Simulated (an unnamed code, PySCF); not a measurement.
System: sum formula H₆Si₂O₃, charge 0, multiplicity 1. 
Geometry from a B3LYP-D3(BJ)/def2-TZVP (unnamed code) optimisation:
```xyz
11

O     -1.1515     0.5771     1.3434
Si    -0.2910     0.3175    -0.0330
O     -1.3285    -0.1281    -1.2227
O      0.4614     1.7603    -0.3213
Si     1.2439    -1.4378     0.1423
H     -0.8407     1.2728     1.9291
H     -2.1588     0.3516    -1.3052
H      1.0233     1.8354    -1.0967
H      0.5617    -2.7328     0.3725
H      2.1697    -1.1782     1.2731
H      2.0539    -1.5389    -1.0984
```


Property: enthalpy of formation at 298 K (from the atomisation energy, B3LYP-D3(BJ)/def2-TZVP harmonic zero-point and thermal terms from PySCF, and the atoms' enthalpies of formation in the G2/97 table, which holds older values for B and Si; no spin-orbit terms, and no core term in the frozen-core levels), in kJ/mol. Valence correlation only, unless marked. Open shells are spin-unrestricted. Spin-orbit coupling is left out. No relativistic terms. The coupled-cluster limit lacks core correlation, which all-electron functionals hold. Basis-set limits of correlation are two-point, X^-3; Hartree-Fock from the larger set.

```tsv
level	program	enthalpy of formation at 298 K (kJ/mol)
HF/cc-pV(T+d)Z	unnamed code	224.8
HF/cc-pV(Q+d)Z	unnamed code	208.5
BLYP/def2-TZVPD	unnamed code	-843.9
BHLYP-D3(BJ)/def2-TZVPD	unnamed code + dftd3	-777.8
```

### Question
Predict the CCSD(T)/CBS(aug-cc-pV(T+d)Z,aug-cc-pV(Q+d)Z) result (unnamed code).

### Answer
-958.6 kJ/mol
